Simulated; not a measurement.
This script for a short molecular-dynamics run of C2H4S2, SMILES SC1CS1 with the Python package of the program (0.2.0) holds a mistake.

`c2h4s2.py`
```python
"""Molecular dynamics of one C2H4S2 molecule."""

import dft as az
import numpy as np

config = {
    "basis": "6-31G",
    "functional": "pbe",
    "charge": -1,
    "n_steps": 40,
    "temperature_k": 800,
}

geometry_ang = [
    ("S", (-0.0495, 1.7375, -0.5859)),
    ("C", (-0.4448, 0.3601, 0.3324)),
    ("C", (0.4759, -0.7946, 0.3397)),
    ("S", (-0.8368, -1.0025, -0.6038)),
    ("H", (-0.0965, 1.1925, -1.824)),
    ("H", (-1.0267, 0.5542, 1.2273)),
    ("H", (0.5915, -1.3906, 1.2595)),
    ("H", (1.4791, -0.7135, -0.2009)),
]
mol = az.Crystal.molecule()
for symbol, xyz in geometry_ang:
    mol = mol.atom(symbol, xyz)

model = (
    mol.calculation()
    .basis(gaussian=config["basis"])
    .functional(config["functional"])
    .charge(config["charge"])
)
symbols = [site.symbol for site in mol.cartesian_sites]
start = np.array([site.position_ang for site in mol.cartesian_sites], dtype=float)
data = model.relax(force_tolerance=0.02, max_steps=30).run().report
end = np.array(data["positions_ang"])
minimum = az.Crystal.molecule()
for symbol, place in zip(symbols, end):
    minimum = minimum.atom(symbol, place.tolist())

# dynamics from the relaxed geometry
model = (
    minimum.calculation()
    .basis(gaussian=config["basis"])
    .functional(config["functional"])
    .charge(config["charge"])
    .md("nvt_langevin", timestep=0.5, steps=config["n_steps"], temperature=config["temperature_k"], initial_velocities="maxwell_boltzmann", seed=47, friction=0.05)
)
frames = []
res = model.session().plan().execute(on_event=lambda e: frames.append(e["data"]) if e["event"] == "md_step" else None)
print("t (fs)   E_pot (eV)      E_kin (eV)   T (K)   d(0-1) (A)")
for f in frames[::2]:
    xyz = np.array(f["positions_ang"])
    print(f"{f['time_fs']:6.2f} {f['lagrangian_ev']:14.5f} {f['e_kin_ev']:10.5f} {f['temperature_k']:8.1f} {np.linalg.norm(xyz[0] - xyz[1]):9.4f}")
print("mean temperature", round(float(np.mean([f["temperature_k"] for f in frames])), 1), "K")
```

```console
$ python c2h4s2.py
t (fs)   E_pot (eV)      E_kin (eV)   T (K)   d(0-1) (A)
  0.00   -23795.40152    0.72386    700.0    1.7691
  1.00   -23795.35043    0.71842    694.7    1.7666
  2.00   -23795.22841    0.67238    650.2    1.7619
  3.00   -23795.14865    0.58450    565.2    1.7541
  4.00   -23795.14708    0.71136    687.9    1.7427
  5.00   -23795.19084    0.86861    840.0    1.7312
  6.00   -23795.13935    0.81108    784.3    1.7198
  7.00   -23795.01677    0.67897    656.6    1.7111
  8.00   -23794.95315    0.54377    525.9    1.7043
  9.00   -23794.96578    0.64213    621.0    1.6978
 10.00   -23794.99244    0.74392    719.4    1.6957
 11.00   -23794.97232    0.84768    819.7    1.6958
 12.00   -23794.95260    0.89356    864.1    1.6956
 13.00   -23794.99910    0.93594    905.1    1.6979
 14.00   -23795.08442    1.01594    982.5    1.7081
 15.00   -23795.08903    1.14687   1109.1    1.7227
 16.00   -23794.97784    1.18289   1143.9    1.7364
 17.00   -23794.80607    0.90877    878.8    1.7491
 18.00   -23794.72529    0.83435    806.9    1.7611
 19.00   -23794.79834    0.94350    912.4    1.7763
 20.00   -23794.91637    0.91190    881.8    1.7933
mean temperature 807.7 K
```

No error stopped it. What is wrong with the input all the same?

The fault: the net charge is wrong for this system. The cap on steps that the faulty run carried goes too. The change:

```diff
--- before
+++ after
@@ -8,3 +8,2 @@
     "functional": "pbe",
-    "charge": -1,
     "n_steps": 40,
@@ -31,3 +30,2 @@
     .functional(config["functional"])
-    .charge(config["charge"])
 )
@@ -35,3 +33,3 @@
 start = np.array([site.position_ang for site in mol.cartesian_sites], dtype=float)
-data = model.relax(force_tolerance=0.02, max_steps=30).run().report
+data = model.relax(force_tolerance=0.02).run().report
 end = np.array(data["positions_ang"])
@@ -46,3 +44,2 @@
     .functional(config["functional"])
-    .charge(config["charge"])
     .md("nvt_langevin", timestep=0.5, steps=config["n_steps"], temperature=config["temperature_k"], initial_velocities="maxwell_boltzmann", seed=47, friction=0.05)
```

With that change:

```console
$ python c2h4s2.py
t (fs)   E_pot (eV)      E_kin (eV)   T (K)   d(0-1) (A)
  0.00   -23794.01386    0.72386    700.0    1.8561
  1.00   -23793.93860    0.69809    675.1    1.8503
  2.00   -23793.78642    0.62645    605.8    1.8427
  3.00   -23793.68755    0.54456    526.6    1.8335
  4.00   -23793.66162    0.62726    606.6    1.8199
  5.00   -23793.70097    0.83835    810.7    1.8060
  6.00   -23793.68565    0.85068    822.6    1.7925
  7.00   -23793.58525    0.79503    768.8    1.7817
  8.00   -23793.53213    0.65774    636.1    1.7730
  9.00   -23793.55450    0.77504    749.5    1.7645
 10.00   -23793.60295    0.87144    842.7    1.7601
 11.00   -23793.59283    0.93737    906.5    1.7573
 12.00   -23793.54764    0.97273    940.7    1.7540
 13.00   -23793.52430    0.82372    796.6    1.7540
 14.00   -23793.55480    0.93523    904.4    1.7617
 15.00   -23793.56054    1.09847   1062.3    1.7742
 16.00   -23793.45994    1.16323   1124.9    1.7854
 17.00   -23793.29752    0.85211    824.0    1.7957
 18.00   -23793.23240    0.77509    749.5    1.8060
 19.00   -23793.27973    0.86491    836.4    1.8194
 20.00   -23793.38362    0.83765    810.0    1.8359
mean temperature 804.8 K
```

Notes:
- Total energies depend on the basis set; only differences at equal settings carry meaning.
- The trajectory is only some femtoseconds long, so its temperature is not equilibrated; where the script doesn't relax first, it starts from a rough generated geometry.
- The printed temperature counts all 3N degrees of freedom under Langevin dynamics, so the first row lies under the target.
- It ran for 110 s on 1 thread of Intel(R) Xeon(R) Platinum 8488C (Sapphire Rapids) (shared host), peak memory 0.19 GiB.

(Lines on the test bed's own set-up are left out of the output.)
